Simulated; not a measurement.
Born–Oppenheimer molecular dynamics of BH6P (8 atoms, charge 0, multiplicity 1). It starts at the highest image of a converged band. Of that band: The profile has 2 maxima (images 2, 4) with wells between them (image 3): this band takes more than one step, which may be the mechanism or a detour left from its start path. A vibrational analysis at the climbing image gives one clearly imaginary mode, 633i cm⁻¹: a first-order saddle point.

These are results of an electronic-structure code, RKS PBE-D4/def2-mTZVP, not measurements.

```
ensemble                      : NVE (velocity Verlet)
time step                     : 0.5 fs
steps asked                   : 200
starting velocities drawn for : 100 K
seed                          : 11645
```

Frames 2.5 fs apart, positions in Å, forces in eV/Å.

Velocities at 5.0 fs (Å/ps):

```
B -0.51 0.03 -0.92
H -1.72 3.91 7.45
H 3.81 2.38 -4.58
H -7.57 -0.72 -2.51
P 0.55 0.40 -0.18
H -5.09 5.22 3.68
H -1.16 -16.70 8.70
H 0.41 -6.74 2.67
```

```xyz
8
Properties=species:S:1:pos:R:3:forces:R:3 time_fs=5.0 energy_less_start_eV=0.042 T=46
B -0.066 -0.287 0.185 0.07 -0.19 -0.33
H 0.082 0.468 1.137 0.10 0.42 0.34
H 0.830 -0.158 -0.574 0.23 0.06 -0.19
H -1.219 -0.193 -0.070 -0.32 -0.06 -0.09
P -0.100 -2.364 0.854 -0.52 -0.17 -0.10
H -0.212 -2.601 -0.563 0.19 -0.06 0.25
H 1.293 -2.685 0.954 0.11 0.18 -0.21
H 0.191 -0.705 1.339 0.13 -0.18 0.33
8
Properties=species:S:1:pos:R:3:forces:R:3 time_fs=7.5 energy_less_start_eV=0.039 T=50
B -0.067 -0.287 0.182 0.09 0.27 -0.01
H 0.080 0.486 1.162 0.04 0.00 -0.11
H 0.844 -0.151 -0.588 -0.11 0.00 0.10
H -1.243 -0.197 -0.078 0.19 -0.12 0.03
P -0.099 -2.363 0.854 -0.45 -0.28 0.27
H -0.219 -2.590 -0.549 0.20 -0.10 -0.04
H 1.292 -2.721 0.969 -0.02 0.27 -0.26
H 0.195 -0.726 1.353 0.06 -0.04 0.03
8
Properties=species:S:1:pos:R:3:forces:R:3 time_fs=10.0 energy_less_start_eV=0.064 T=18
B -0.068 -0.286 0.179 0.16 0.58 0.37
H 0.081 0.506 1.181 -0.02 -0.32 -0.45
H 0.851 -0.144 -0.597 -0.29 -0.05 0.25
H -1.257 -0.208 -0.085 0.45 -0.14 0.11
P -0.099 -2.363 0.854 -0.37 -0.37 0.57
H -0.214 -2.585 -0.537 0.17 -0.11 -0.30
H 1.291 -2.740 0.968 -0.08 0.31 -0.25
H 0.203 -0.750 1.369 -0.02 0.09 -0.30
8
Properties=species:S:1:pos:R:3:forces:R:3 time_fs=12.5 energy_less_start_eV=0.046 T=41
B -0.068 -0.282 0.178 0.24 0.55 0.60
H 0.081 0.508 1.174 -0.04 -0.28 -0.42
H 0.843 -0.139 -0.593 -0.13 -0.05 0.10
H -1.247 -0.228 -0.085 0.22 -0.10 0.06
P -0.100 -2.363 0.855 -0.38 -0.44 0.45
H -0.199 -2.587 -0.541 0.12 -0.06 -0.22
H 1.286 -2.741 0.953 0.02 0.28 -0.17
H 0.210 -0.769 1.368 -0.04 0.11 -0.40
8
Properties=species:S:1:pos:R:3:forces:R:3 time_fs=15.0 energy_less_start_eV=0.016 T=79
B -0.066 -0.274 0.180 0.26 0.23 0.41
H 0.079 0.495 1.145 -0.02 0.10 -0.02
H 0.828 -0.138 -0.584 0.18 -0.04 -0.20
H -1.225 -0.253 -0.082 -0.26 -0.03 -0.06
P -0.102 -2.365 0.857 -0.41 -0.47 0.02
H -0.177 -2.592 -0.557 0.06 0.03 0.11
H 1.282 -2.725 0.927 0.17 0.20 -0.06
H 0.215 -0.782 1.345 0.02 -0.02 -0.21
8
Properties=species:S:1:pos:R:3:forces:R:3 time_fs=17.5 energy_less_start_eV=0.018 T=78
B -0.063 -0.266 0.184 0.10 -0.04 -0.27
H 0.076 0.488 1.115 0.01 0.53 0.45
H 0.823 -0.138 -0.586 0.25 -0.05 -0.29
H -1.216 -0.281 -0.082 -0.38 0.03 -0.11
P -0.104 -2.367 0.859 -0.24 -0.48 -0.29
H -0.152 -2.595 -0.567 -0.03 0.10 0.30
H 1.287 -2.698 0.898 0.18 0.13 0.06
H 0.220 -0.797 1.310 0.12 -0.21 0.15
8
Properties=species:S:1:pos:R:3:forces:R:3 time_fs=20.0 energy_less_start_eV=0.000 T=100
B -0.059 -0.257 0.187 -0.13 0.16 -0.70
H 0.074 0.511 1.109 -0.03 0.43 0.36
H 0.830 -0.142 -0.603 -0.02 -0.09 -0.07
H -1.228 -0.307 -0.088 0.00 0.08 -0.03
P -0.106 -2.370 0.860 0.11 -0.49 -0.24
H -0.128 -2.593 -0.561 -0.11 0.12 0.17
H 1.303 -2.662 0.873 0.01 0.06 0.17
H 0.233 -0.824 1.283 0.17 -0.27 0.35
8
Properties=species:S:1:pos:R:3:forces:R:3 time_fs=22.5 energy_less_start_eV=-0.010 T=114
B -0.057 -0.247 0.186 -0.19 0.62 -0.36
H 0.070 0.556 1.122 -0.09 -0.10 -0.18
H 0.836 -0.152 -0.624 -0.26 -0.11 0.15
H -1.240 -0.328 -0.095 0.34 0.13 0.05
P -0.109 -2.374 0.862 0.45 -0.52 0.08
H -0.111 -2.584 -0.545 -0.16 0.12 -0.16
H 1.318 -2.623 0.857 -0.18 -0.06 0.23
H 0.255 -0.865 1.275 0.08 -0.07 0.18
8
Properties=species:S:1:pos:R:3:forces:R:3 time_fs=25.0 energy_less_start_eV=-0.002 T=103
B -0.055 -0.234 0.183 -0.13 0.83 0.20
H 0.060 0.596 1.125 -0.08 -0.44 -0.49
H 0.828 -0.167 -0.638 -0.22 -0.07 0.14
H -1.234 -0.342 -0.101 0.28 0.12 0.04
P -0.111 -2.379 0.863 0.57 -0.57 0.32
H -0.103 -2.567 -0.538 -0.15 0.14 -0.33
H 1.324 -2.589 0.855 -0.20 -0.23 0.24
H 0.282 -0.910 1.278 -0.07 0.22 -0.13
8
Properties=species:S:1:pos:R:3:forces:R:3 time_fs=27.5 energy_less_start_eV=-0.017 T=122
B -0.053 -0.217 0.181 -0.06 0.64 0.39
H 0.047 0.613 1.102 -0.01 -0.30 -0.30
H 0.808 -0.186 -0.645 0.03 0.00 -0.05
H -1.212 -0.348 -0.103 -0.10 0.08 -0.05
P -0.111 -2.385 0.865 0.45 -0.56 0.20
H -0.104 -2.542 -0.549 -0.10 0.16 -0.12
H 1.319 -2.568 0.868 -0.05 -0.39 0.19
H 0.305 -0.943 1.273 -0.18 0.37 -0.28
8
Properties=species:S:1:pos:R:3:forces:R:3 time_fs=30.0 energy_less_start_eV=-0.030 T=139
B -0.053 -0.196 0.182 -0.09 0.10 -0.11
H 0.033 0.613 1.062 0.11 0.25 0.31
H 0.790 -0.206 -0.654 0.20 0.07 -0.16
H -1.196 -0.350 -0.109 -0.37 0.05 -0.12
P -0.111 -2.393 0.867 0.24 -0.40 -0.05
H -0.110 -2.507 -0.567 -0.02 0.12 0.23
H 1.311 -2.570 0.892 0.11 -0.45 0.11
H 0.318 -0.955 1.253 -0.19 0.27 -0.21
8
Properties=species:S:1:pos:R:3:forces:R:3 time_fs=32.5 energy_less_start_eV=-0.044 T=157
B -0.052 -0.174 0.181 -0.29 -0.25 -0.81
H 0.025 0.627 1.040 0.17 0.56 0.64
H 0.782 -0.221 -0.671 0.11 0.15 -0.03
H -1.199 -0.348 -0.121 -0.19 0.08 -0.07
P -0.110 -2.401 0.869 0.13 -0.17 -0.11
H -0.118 -2.466 -0.572 0.07 0.01 0.34
H 1.308 -2.598 0.922 0.10 -0.39 0.01
H 0.320 -0.952 1.222 -0.11 0.01 0.02
```

Of the whole run (100 fs, mean temperature of the second half 290 K): The conserved energy stayed within 0.048 meV per atom of its start (net change 0.017 meV per atom), so the integration is sound. The kinetic energy rose, since the run started high on the potential surface and went downhill. It ends in pieces (BH3 + H3P), so much of that is their flight and rotation, not heat. A run of 0.1 ps of so small a system gives no equilibrium averages. The orbitals stay closed-shell, which can raise the energy where a bond breaks towards radicals; this wasn't checked here.

The run took 3.9 min on 1 thread of Arm Neoverse V2, with other jobs on the host, peak memory 0.097 GiB.
